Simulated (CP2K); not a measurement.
# AlH2S2 (SMILES [SH][Al][SH]) at MNDOD

Aim: the energy difference between two shapes of AlH2S2 at MNDOD, from 2 runs. 

Program for the calculation: CP2K 2026.2.

## (1) The system as given

AlH2S2 has 5 atoms, charge 0, and is taken as a doublet. As SMILES, `[SH][Al][SH]`. Geometry: a GFN2-xTB relaxation, a rough one for these elements and not checked as a minimum. This is one conformer, not always the lowest.

Bond lengths: S1–Al2 2.230 Å, Al2–S3 2.229 Å, S1–H4 1.330 Å, S3–H5 1.331 Å. Angles: S1–Al2–S3 122.3°, Al2–S1–H4 93.8°, Al2–S3–H5 93.9°.

## (2) The energy at MNDOD

Input file molecule.pdb:

```
HETATM    1 S    MOL A   1      -1.918  -0.261  -0.335  1.00  0.00           S
HETATM    2 Al   MOL A   1      -0.326   1.209   0.190  1.00  0.00          AL
HETATM    3 S    MOL A   1       1.813   0.620   0.406  1.00  0.00           S
HETATM    4 H    MOL A   1      -1.319  -1.269   0.293  1.00  0.00           H
HETATM    5 H    MOL A   1       1.751  -0.299  -0.555  1.00  0.00           H
END
```

Input file run.inp:

```
&GLOBAL
 PROJECT run
 RUN_TYPE ENERGY
 PRINT_LEVEL MEDIUM
&END GLOBAL

&FORCE_EVAL
 METHOD QUICKSTEP
 &DFT
  CHARGE 0
  MULTIPLICITY 2
  UKS T
  # Quickstep
  &QS
   METHOD MNDOD
   EPS_DEFAULT 1.0E-10
   &SE
    &COULOMB
     CUTOFF [angstrom] 50
     RC_RANGE [angstrom] 0
    &END COULOMB
    &EXCHANGE
     CUTOFF [angstrom] 50
     RC_RANGE [angstrom] 0
    &END EXCHANGE
   &END SE
  &END QS
  # isolated system
  &POISSON
   PERIODIC NONE
   POISSON_SOLVER ANALYTIC
  &END POISSON
  &SCF
   SCF_GUESS ATOMIC
   EPS_SCF 1.0E-06
   MAX_SCF 80
   &DIAGONALIZATION
    ALGORITHM STANDARD
   &END DIAGONALIZATION
   &MIXING
    METHOD DIRECT_P_MIXING
    ALPHA 0.4
   &END MIXING
  &END SCF
  &PRINT
   &MOMENTS
    PERIODIC F
    REFERENCE COM
    MAX_MOMENT 1
   &END MOMENTS
   &MO ON
    ENERGIES T
    OCCUPATION_NUMBERS T
    NDIGITS 6
    &EACH
     QS_SCF 0
    &END EACH
    ADD_LAST NUMERIC
   &END MO
   &HIRSHFELD OFF
   &END HIRSHFELD
  &END PRINT
 &END DFT
 # atoms, cell and kinds
 &SUBSYS
  # box in angstrom
  &CELL
   ABC [angstrom] 15.7 14.5 13
   PERIODIC NONE
  &END CELL
  &TOPOLOGY
   COORD_FILE_NAME molecule.pdb
   COORD_FILE_FORMAT PDB
   CONN_FILE_FORMAT OFF
   &CENTER_COORDINATES
   &END CENTER_COORDINATES
  &END TOPOLOGY
 &END SUBSYS
&END FORCE_EVAL
```

The run is started by

```bash
OMP_NUM_THREADS=1 cp2k.psmp -i run.inp -o run.out
```

The log of the run, cut to the lines that bear on the results:

```text
CP2K| version string:                                       CP2K version 2026.2
[...]
 GLOBAL| Method name                                                        CP2K
[...]
 GLOBAL| Run type                                                         ENERGY
[...]
                             - Atoms:                                          5
[...]
                             - Spherical basis functions:                     29
[...]
 Number of electrons:                                                          9
[...]
     1 P_Mix/Diag. 0.40E+00    0.0     0.54828372       -14.2001531476 -1.42E+01
[...]
    24 DIIS/Diag.  0.18E-06    0.0     0.00000055       -16.7593403819 -1.41E-12
  *** SCF run converged in    24 steps ***
  Core-core repulsion energy [eV]:                            519.52230543165217
  Core Hamiltonian energy [eV]:                              -738.37185081808684
  Two-electron integral energy [eV]:                         -474.39059785741244
  Electronic energy [eV]:                                    -975.56714974679301
  Total energy [eV]:                                         -456.04484431514089
  Atomic reference energy [eV]:                               454.35418413975503
  Heat of formation [kcal/mol]:                               -38.98755293094812
[...]
 SE_DIPOLE| Moment [Debye]         -0.07496082       0.22812181       0.06846627
 SE_DIPOLE| Derivative [a.u.]       0.00000000       0.00000000       0.00000000
 ENERGY| Total FORCE_EVAL ( QS ) energy [hartree]            -16.759340381921138
[...]
```

It took 0.24 s on 1 thread of Arm Neoverse V2, shared host.

## (3) The distorted shape

Input file molecule.pdb:

```
HETATM    1 S    MOL A   1      -1.895  -0.246  -0.359  1.00  0.00           S
HETATM    2 Al   MOL A   1      -0.321   1.255   0.162  1.00  0.00          AL
HETATM    3 S    MOL A   1       1.808   0.609   0.385  1.00  0.00           S
HETATM    4 H    MOL A   1      -1.314  -1.274   0.291  1.00  0.00           H
HETATM    5 H    MOL A   1       1.769  -0.304  -0.556  1.00  0.00           H
END
```

Input file mol.inp:

```
&GLOBAL
  PROJECT_NAME mol
  RUN_TYPE ENERGY
  PRINT_LEVEL MEDIUM
&END

&FORCE_EVAL
  METHOD QS
  &DFT
    MULTIPLICITY 2
    SPIN_POLARIZED T
    &QS
      METHOD MNDOD
      EPS_DEFAULT 1.0E-10
      &SE
        &COULOMB
          CUTOFF [angstrom] 50
          RC_RANGE [angstrom] 0
        &END
        &EXCHANGE
          CUTOFF [angstrom] 50
          RC_RANGE [angstrom] 0
        &END
      &END
    &END
    &POISSON
      PERIODIC NONE
      POISSON_SOLVER ANALYTIC
    &END
    ! self-consistent field
    &SCF
      SCF_GUESS ATOMIC
      EPS_SCF 1.0E-06
      MAX_SCF 80
      &DIAGONALIZATION
        ALGORITHM STANDARD
      &END
      &MIXING
        METHOD DIRECT_P_MIXING
        ALPHA 0.4
      &END
    &END
    &PRINT
      &MOMENTS
        PERIODIC F
        REFERENCE COM
        MAX_MOMENT 1
      &END
      &MO ON
        ENERGIES T
        OCCUPATION_NUMBERS T
        NDIGITS 6
        &EACH
          QS_SCF 0
        &END
        ADD_LAST NUMERIC
      &END
      &HIRSHFELD OFF
      &END
    &END
  &END
  ! atoms, cell and kinds
  &SUBSYS
    &CELL
      ABC 15.7 14.5 12.9
      PERIODIC NONE
    &END
    &TOPOLOGY
      COORD_FILE_NAME molecule.pdb
      COORD_FILE_FORMAT PDB
      CONN_FILE_FORMAT OFF
      &CENTER_COORDINATES
      &END
    &END
  &END
&END
```

The run is started by

```bash
OMP_NUM_THREADS=1 cp2k.psmp mol.inp > mol.out
```

The log of the run, cut to the lines that bear on the results:

```text
CP2K| version string:                                       CP2K version 2026.2
[...]
 GLOBAL| Method name                                                        CP2K
[...]
 GLOBAL| Run type                                                         ENERGY
[...]
                             - Atoms:                                          5
[...]
                             - Spherical basis functions:                     29
[...]
 Number of electrons:                                                          9
[...]
     1 P_Mix/Diag. 0.40E+00    0.0     0.54421996       -14.2046963722 -1.42E+01
[...]
    23 DIIS/Diag.  0.15E-06    0.0     0.00000094       -16.7590494446  1.15E-12
  *** SCF run converged in    23 steps ***
  Core-core repulsion energy [eV]:                            519.71487039148315
  Core Hamiltonian energy [eV]:                              -738.76025631725406
  Two-electron integral energy [eV]:                         -473.98308316424601
  Electronic energy [eV]:                                    -975.75179789937715
  Total energy [eV]:                                         -456.03692750789389
  Atomic reference energy [eV]:                               454.35418413975503
  Heat of formation [kcal/mol]:                               -38.80498700428844
[...]
 SE_DIPOLE| Moment [Debye]         -0.03433830       0.07051558       0.04376187
 SE_DIPOLE| Derivative [a.u.]       0.00000000       0.00000000       0.00000000
 ENERGY| Total FORCE_EVAL ( QS ) energy [hartree]            -16.759049444595469
[...]
```

It took 0.24 s on 1 thread of Arm Neoverse V2, shared host.

## (4) Outcome

Level: MNDOD.

```
                                           quantity           value
                          first shape: total energy    -16.75934 Eh
                         first shape: dipole moment          0.25 D
    first shape: HOMO energy (highest over α and β)        -8.39 eV
                     first shape: heat of formation  -39.0 kcal/mol
                      distorted shape: total energy    -16.75905 Eh
                     distorted shape: dipole moment          0.09 D
distorted shape: HOMO energy (highest over α and β)        -8.47 eV
                 distorted shape: heat of formation  -38.8 kcal/mol
             energy change with the atoms displaced        0.008 eV
```

**Reading.** With the atoms displaced the energy rises by 0.01 eV (0.2 kcal/mol). The first shape isn't relaxed at this level, so the change isn't measured from a minimum.
